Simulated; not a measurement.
We consider Ga2S3 (Cc, No. 9), described by PBEsol (plane waves, PAW).

Settings: plane-wave cutoff 520 eV, 6×6×6 k mesh, Fermi–Dirac smearing 0.01 eV, scalar-relativistic PAW data made under PBE.

Cell (relaxed at this level):

Ga2S3 has the monoclinic space group Cc (No. 9), Pearson symbol mS20. Cell: a = 11.1232 Å, b = 6.3934 Å, c = 7.0046 Å, α = γ = 90.00°, β = 121.03°. Ga1 on 4a is coordinated by 4 S at 2.207–2.327 Å (tetrahedral). Ga2 on 4a is surrounded by 4 S at 2.205–2.332 Å (tetrahedral). S1 on 4a sees 3 Ga at 2.313–2.327 Å (trigonal pyramidal). S2 on 4a has 3 Ga at 2.313–2.332 Å (trigonal pyramidal). S3 on 4a is surrounded by 2 Ga at 2.205–2.207 Å (bent). (Neighbours: up to the widest gap in distance over summed covalent radii, below 1.35, at either atom; cation-cation and far metal-metal contacts left out.)
(The calculation used a cell of 10 atoms; values per cell refer to that cell.)

Problem. Predict the band gap.

Solution. 
- band gap: 1.76 eV (direct)

Spin–orbit coupling is not included.

The program is a quantum-chemistry and plane-wave code.
